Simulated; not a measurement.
Job for the program: R-PBE0/def2-TZVPP on C3H6 (SMILES C=CC), a point of a torsion scan.

Input:
```yaml
crystal:
  periodic: [false, false, false]
  atoms:
    - {symbol: C, position_ang: [0.84053893, 0.50568957, 1.48872892]}
    - {symbol: C, position_ang: [0.25733480, -0.19337788, 0.53392653]}
    - {symbol: C, position_ang: [-1.13645923, 0.02956024, 0.05085611]}
    - {symbol: H, position_ang: [0.32881400, 1.30774834, 1.99570726]}
    - {symbol: H, position_ang: [1.85072343, 0.31039738, 1.80598027]}
    - {symbol: H, position_ang: [0.79433142, -0.99394378, 0.04060128]}
    - {symbol: H, position_ang: [-1.61063888, 0.84595489, 0.59008856]}
    - {symbol: H, position_ang: [-1.13208841, 0.26463591, -1.01339913]}
    - {symbol: H, position_ang: [-1.72981825, -0.87486318, 0.18499574]}
basis:
  gaussian:
    orbitals: def2-TZVPP
hamiltonian:
  xc: {name: PBE0}
scf: {lower_state_search: off}
```

Q: What total energy does the run end on?

A: -117.7981 hartree.
